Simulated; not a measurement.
Reaction: BHF2 (difluoroborane, SMILES FBF) → BF2 (SMILES F[B]F, doublet) + H (doublet) (the B-H bond breaks)
Each species at its own B3LYP-D3(BJ)/def2-TZVP minimum.

Property: bond dissociation energy (enthalpy at 298 K, B3LYP-D3(BJ) rigid-rotor harmonic-oscillator terms), in kcal/mol. UHF or UKS for unpaired electrons; spin-orbit terms are left out. CBS(X,Y): correlation extrapolated as X^-3, Hartree-Fock from the larger set (Q,5: extrapolated as (X+1)exp(-9√X)). A bracket is a step between two methods taken in the basis named. Functionals run without relativity, which enters their misses. '+ core + X2C': CCSD(T) terms for core correlation (cc-pwCVTZ) and scalar relativity (cc-pVTZ-DK). For partners of very few electrons the exact lower level stands in for a higher one.

CCSD(T)/CBS(cc-pVQZ,cc-pV5Z) + [CCSDT(Q) - CCSD(T)]/cc-pVDZ + core + X2C gives 108.9 kcal/mol.

How far off this value is PBE/def2-TZVPD, in which direction, and which of these levels come nearer: r2SCAN/def2-TZVPD, CCSD(T)/CBS(cc-pVQZ,cc-pV5Z) + core + X2C?

PBE gives 102.4 kcal/mol, 6.5 kcal/mol below it. Differences of the others: r2SCAN/def2-TZVPD -6.1; CCSD(T)/CBS(cc-pVQZ,cc-pV5Z) + core + X2C 0.0 kcal/mol. Nearer than PBE: r2SCAN/def2-TZVPD, CCSD(T)/CBS(cc-pVQZ,cc-pV5Z) + core + X2C.
